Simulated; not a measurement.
**Molecular dynamics of CH2FN**

input.yaml

```yaml
crystal:
  periodic: [false, false, false]
  atoms:
    - { symbol: F, position_ang: [0.088251, -0.107357, -2.549279] }
    - { symbol: H, position_ang: [0.061321, -0.064263, -1.613761] }
    - { symbol: C, position_ang: [-0.050989, 0.058231, 1.414925] }
    - { symbol: "N", position_ang: [-0.003794, 0.014719, 0.263933] }
    - { symbol: H, position_ang: [-0.09479, 0.09867, 2.484082] }
basis:
  gaussian: { orbitals: "6-31G*" }
hamiltonian:
  xc: r2scanh
  dispersion: d4
md:
  timestep: 1.0
  n_steps: 100
  ensemble: nve
  temperature: 200.0
  initial_velocities: maxwell_boltzmann
  seed: 842535
```

Launched with:

```bash
$ dft run input.yaml --threads 1 --pin off --max-ram 2048MiB --backend cpu --events-out ev --progress --plain --runs-dir out
```

It starts from a relaxed structure.

Output, in part (one step line in 2, the closing report, with atoms numbered from 0):

```
md step     0: t =     0.00 fs  T =   200.0 K  F+E_penalty+E_count = -5271.98917365 eV  E_kin = 0.077556 eV  conserved = -5271.91161765 eV  (22 SCF iters)
md step     2: t =     2.00 fs  T =   147.1 K  F+E_penalty+E_count = -5271.96661592 eV  E_kin = 0.057039 eV  conserved = -5271.90957708 eV  (23 SCF iters)
md step     4: t =     4.00 fs  T =   157.9 K  F+E_penalty+E_count = -5271.97200838 eV  E_kin = 0.061221 eV  conserved = -5271.91078746 eV  (23 SCF iters)
md step     6: t =     6.00 fs  T =   146.4 K  F+E_penalty+E_count = -5271.96688051 eV  E_kin = 0.056760 eV  conserved = -5271.91012059 eV  (25 SCF iters)
md step     8: t =     8.00 fs  T =   149.6 K  F+E_penalty+E_count = -5271.96868597 eV  E_kin = 0.058011 eV  conserved = -5271.91067514 eV  (25 SCF iters)
md step    10: t =    10.00 fs  T =   131.1 K  F+E_penalty+E_count = -5271.96120192 eV  E_kin = 0.050835 eV  conserved = -5271.91036681 eV  (25 SCF iters)
md step    12: t =    12.00 fs  T =   116.8 K  F+E_penalty+E_count = -5271.95523093 eV  E_kin = 0.045310 eV  conserved = -5271.90992104 eV  (23 SCF iters)
md step    14: t =    14.00 fs  T =   149.7 K  F+E_penalty+E_count = -5271.96886506 eV  E_kin = 0.058035 eV  conserved = -5271.91082962 eV  (25 SCF iters)
md step    16: t =    16.00 fs  T =   141.2 K  F+E_penalty+E_count = -5271.96505273 eV  E_kin = 0.054751 eV  conserved = -5271.91030157 eV  (25 SCF iters)
md step    18: t =    18.00 fs  T =   141.2 K  F+E_penalty+E_count = -5271.96511756 eV  E_kin = 0.054762 eV  conserved = -5271.91035568 eV  (23 SCF iters)
md step    20: t =    20.00 fs  T =   150.6 K  F+E_penalty+E_count = -5271.96874103 eV  E_kin = 0.058397 eV  conserved = -5271.91034424 eV  (25 SCF iters)
md step    22: t =    22.00 fs  T =   161.0 K  F+E_penalty+E_count = -5271.97281855 eV  E_kin = 0.062425 eV  conserved = -5271.91039322 eV  (24 SCF iters)
md step    24: t =    24.00 fs  T =   164.4 K  F+E_penalty+E_count = -5271.97463760 eV  E_kin = 0.063764 eV  conserved = -5271.91087407 eV  (24 SCF iters)
md step    26: t =    26.00 fs  T =   127.9 K  F+E_penalty+E_count = -5271.95939310 eV  E_kin = 0.049599 eV  conserved = -5271.90979426 eV  (23 SCF iters)
md step    28: t =    28.00 fs  T =   142.1 K  F+E_penalty+E_count = -5271.96577778 eV  E_kin = 0.055105 eV  conserved = -5271.91067287 eV  (24 SCF iters)
md step    30: t =    30.00 fs  T =   132.4 K  F+E_penalty+E_count = -5271.96187858 eV  E_kin = 0.051334 eV  conserved = -5271.91054448 eV  (25 SCF iters)
md step    32: t =    32.00 fs  T =   111.8 K  F+E_penalty+E_count = -5271.95331570 eV  E_kin = 0.043352 eV  conserved = -5271.90996381 eV  (25 SCF iters)
md step    34: t =    34.00 fs  T =   122.8 K  F+E_penalty+E_count = -5271.95835159 eV  E_kin = 0.047604 eV  conserved = -5271.91074733 eV  (24 SCF iters)
md step    36: t =    36.00 fs  T =   120.6 K  F+E_penalty+E_count = -5271.95645886 eV  E_kin = 0.046754 eV  conserved = -5271.90970526 eV  (24 SCF iters)
md step    38: t =    38.00 fs  T =   164.2 K  F+E_penalty+E_count = -5271.97517035 eV  E_kin = 0.063669 eV  conserved = -5271.91150128 eV  (25 SCF iters)
md step    40: t =    40.00 fs  T =   120.2 K  F+E_penalty+E_count = -5271.95584097 eV  E_kin = 0.046606 eV  conserved = -5271.90923472 eV  (24 SCF iters)
md step    42: t =    42.00 fs  T =   167.3 K  F+E_penalty+E_count = -5271.97619664 eV  E_kin = 0.064894 eV  conserved = -5271.91130250 eV  (24 SCF iters)
md step    44: t =    44.00 fs  T =   148.5 K  F+E_penalty+E_count = -5271.96741679 eV  E_kin = 0.057585 eV  conserved = -5271.90983147 eV  (24 SCF iters)
md step    46: t =    46.00 fs  T =   156.0 K  F+E_penalty+E_count = -5271.97149955 eV  E_kin = 0.060475 eV  conserved = -5271.91102411 eV  (25 SCF iters)
md step    48: t =    48.00 fs  T =   116.3 K  F+E_penalty+E_count = -5271.95495192 eV  E_kin = 0.045105 eV  conserved = -5271.90984657 eV  (24 SCF iters)
md step    50: t =    50.00 fs  T =   117.9 K  F+E_penalty+E_count = -5271.95619163 eV  E_kin = 0.045726 eV  conserved = -5271.91046569 eV  (25 SCF iters)
md step    52: t =    52.00 fs  T =   123.6 K  F+E_penalty+E_count = -5271.95866898 eV  E_kin = 0.047925 eV  conserved = -5271.91074436 eV  (24 SCF iters)
md step    54: t =    54.00 fs  T =    93.2 K  F+E_penalty+E_count = -5271.94612637 eV  E_kin = 0.036147 eV  conserved = -5271.90997935 eV  (25 SCF iters)
md step    56: t =    56.00 fs  T =   100.1 K  F+E_penalty+E_count = -5271.94930537 eV  E_kin = 0.038826 eV  conserved = -5271.91047970 eV  (23 SCF iters)
md step    58: t =    58.00 fs  T =   110.1 K  F+E_penalty+E_count = -5271.95316007 eV  E_kin = 0.042711 eV  conserved = -5271.91044864 eV  (24 SCF iters)
md step    60: t =    60.00 fs  T =   117.1 K  F+E_penalty+E_count = -5271.95577618 eV  E_kin = 0.045399 eV  conserved = -5271.91037724 eV  (25 SCF iters)
md step    62: t =    62.00 fs  T =   114.9 K  F+E_penalty+E_count = -5271.95506846 eV  E_kin = 0.044550 eV  conserved = -5271.91051862 eV  (25 SCF iters)
md step    64: t =    64.00 fs  T =   107.6 K  F+E_penalty+E_count = -5271.95169218 eV  E_kin = 0.041724 eV  conserved = -5271.90996792 eV  (25 SCF iters)
md step    66: t =    66.00 fs  T =   139.7 K  F+E_penalty+E_count = -5271.96522695 eV  E_kin = 0.054157 eV  conserved = -5271.91106968 eV  (25 SCF iters)
md step    68: t =    68.00 fs  T =   109.2 K  F+E_penalty+E_count = -5271.95239105 eV  E_kin = 0.042341 eV  conserved = -5271.91004997 eV  (25 SCF iters)
md step    70: t =    70.00 fs  T =   101.9 K  F+E_penalty+E_count = -5271.94992614 eV  E_kin = 0.039506 eV  conserved = -5271.91042012 eV  (25 SCF iters)
md step    72: t =    72.00 fs  T =    94.4 K  F+E_penalty+E_count = -5271.94705920 eV  E_kin = 0.036622 eV  conserved = -5271.91043705 eV  (24 SCF iters)
md step    74: t =    74.00 fs  T =    92.8 K  F+E_penalty+E_count = -5271.94632360 eV  E_kin = 0.035983 eV  conserved = -5271.91034087 eV  (24 SCF iters)
md step    76: t =    76.00 fs  T =    90.6 K  F+E_penalty+E_count = -5271.94590110 eV  E_kin = 0.035143 eV  conserved = -5271.91075763 eV  (23 SCF iters)
md step    78: t =    78.00 fs  T =    61.1 K  F+E_penalty+E_count = -5271.93313000 eV  E_kin = 0.023698 eV  conserved = -5271.90943153 eV  (25 SCF iters)
md step    80: t =    80.00 fs  T =   116.2 K  F+E_penalty+E_count = -5271.95646923 eV  E_kin = 0.045053 eV  conserved = -5271.91141623 eV  (25 SCF iters)
md step    82: t =    82.00 fs  T =    94.1 K  F+E_penalty+E_count = -5271.94604234 eV  E_kin = 0.036499 eV  conserved = -5271.90954361 eV  (25 SCF iters)
md step    84: t =    84.00 fs  T =   120.4 K  F+E_penalty+E_count = -5271.95789502 eV  E_kin = 0.046674 eV  conserved = -5271.91122151 eV  (24 SCF iters)
md step    86: t =    86.00 fs  T =    90.6 K  F+E_penalty+E_count = -5271.94474730 eV  E_kin = 0.035115 eV  conserved = -5271.90963218 eV  (25 SCF iters)
md step    88: t =    88.00 fs  T =   120.1 K  F+E_penalty+E_count = -5271.95758794 eV  E_kin = 0.046569 eV  conserved = -5271.91101906 eV  (23 SCF iters)
md step    90: t =    90.00 fs  T =    97.2 K  F+E_penalty+E_count = -5271.94792713 eV  E_kin = 0.037675 eV  conserved = -5271.91025170 eV  (24 SCF iters)
md step    92: t =    92.00 fs  T =    71.9 K  F+E_penalty+E_count = -5271.93814931 eV  E_kin = 0.027886 eV  conserved = -5271.91026365 eV  (24 SCF iters)
md step    94: t =    94.00 fs  T =    71.8 K  F+E_penalty+E_count = -5271.93823716 eV  E_kin = 0.027837 eV  conserved = -5271.91039973 eV  (25 SCF iters)
md step    96: t =    96.00 fs  T =    67.9 K  F+E_penalty+E_count = -5271.93675701 eV  E_kin = 0.026329 eV  conserved = -5271.91042781 eV  (24 SCF iters)
md step    98: t =    98.00 fs  T =    60.3 K  F+E_penalty+E_count = -5271.93369021 eV  E_kin = 0.023392 eV  conserved = -5271.91029784 eV  (25 SCF iters)
md step   100: t =   100.00 fs  T =    56.4 K  F+E_penalty+E_count = -5271.93228633 eV  E_kin = 0.021874 eV  conserved = -5271.91041201 eV  (23 SCF iters)
Total energy: -5271.93228976 eV, -193.7399382047 hartree
Atom 0 at    -0.010738    -0.164208    -2.447824 Å, force    -0.118035    -0.090178    -0.323179 eV/Å
Atom 1 at     0.306729     0.003089    -1.590083 Å, force     0.152134     0.136582     0.328181 eV/Å
Atom 2 at    -0.237390    -0.078283     1.246258 Å, force    -0.218063    -0.169636    -0.001475 eV/Å
Atom 3 at     0.324538     0.241933     0.300554 Å, force     0.567732     0.312073    -0.831172 eV/Å
Atom 4 at    -0.815841    -0.427860     2.049114 Å, force    -0.383768    -0.188840     0.827645 eV/Å
Dipole moment:    -0.206878    -0.115300     1.021536 e Å
```

All steps were run. The conserved energy stayed within 0.48 meV per atom of its start (net change 0.24 meV per atom), so the integration is sound. The temperature averaged 0.49 of the 200 K drawn at the start: a run that starts near a minimum puts about half its kinetic energy into the potential. A run of 0.1 ps of so small a system gives no equilibrium averages.

The same pairs are bonded in the first frame and the last. Pairs count as bonded within 1.25 times the sum of covalent radii (0.12 Å more for H–H).

Last frame:

```xyz
5
Properties=species:S:1:pos:R:3
F -0.011 -0.164 -2.448
H 0.307 0.003 -1.590
C -0.237 -0.078 1.246
N 0.325 0.242 0.301
H -0.816 -0.428 2.049
```

Time of the run: 110 s on 1 thread of Arm Neoverse V2, with other jobs on the host, peak memory 0.1 GiB.
